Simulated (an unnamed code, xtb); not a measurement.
**C3H3F3: where a starting geometry ends**

The starting geometry of this gas-phase singlet has its atoms placed at random.

```xyz
9

C    -1.0328   -0.6628   -1.2553
C    -0.1719   -2.0693   -0.5233
C    -0.0679    0.2158   -0.0144
F    -0.0920   -0.8241    0.9927
F     1.2473    0.7559   -0.4623
F    -1.4371   -0.7851    0.5232
H    -1.7356    0.5586   -1.6383
H     0.1016    0.1315   -1.4494
H    -0.3050   -0.7118   -2.1511
```

**Question.** Guess where an optimisation with r2SCAN-D4/def2-SVP ends from this start.

**Answer.** It ends as `CC(F)=C(F)F`. Distances that change by over a tenth: C1–C3 (1.80 → 2.52 Å), C3–F5 (1.49 → 1.32 Å). Contacts that close: C1–C2 (1.80 → 1.48 Å), C1–H7 (1.46 → 1.10 Å), C1–H8 (1.40 → 1.10 Å), C2–C3 (2.34 → 1.34 Å), C2–F6 (2.08 → 1.35 Å).

The energy falls by 24.47 eV over 24 steps:

```tsv
step	E − E(last) (eV)
1	24.471
4	10.872
6	7.030
9	5.283
11	5.071
14	4.866
16	3.868
19	0.177
21	0.005
24	0.000
```

Final geometry (Å):

```yaml
atoms:
  - { symbol: C, position_ang: [-0.8497, -0.4145, -1.7438] }
  - { symbol: C, position_ang: [-0.6228, -0.6308, -0.2967] }
  - { symbol: C, position_ang: [0.3805, -0.1351, 0.4363] }
  - { symbol: F, position_ang: [0.5444, -0.3534, 1.7237] }
  - { symbol: F, position_ang: [1.3300, 0.6394, -0.0606] }
  - { symbol: F, position_ang: [-1.5270, -1.4081, 0.3290] }
  - { symbol: H, position_ang: [-1.8339, 0.0533, -1.9140] }
  - { symbol: H, position_ang: [-0.0720, 0.2338, -2.1682] }
  - { symbol: H, position_ang: [-0.8430, -1.3760, -2.2840] }
```

From the same start GFN2-xTB reaches the same bonding as this run.

From so rough a start the end depends on the optimiser's path, so another program may land elsewhere. No frequencies were run, so the end isn't proven a minimum. Run with the unnamed code, 38 s on 2 threads of Arm Neoverse V2 (shared host).
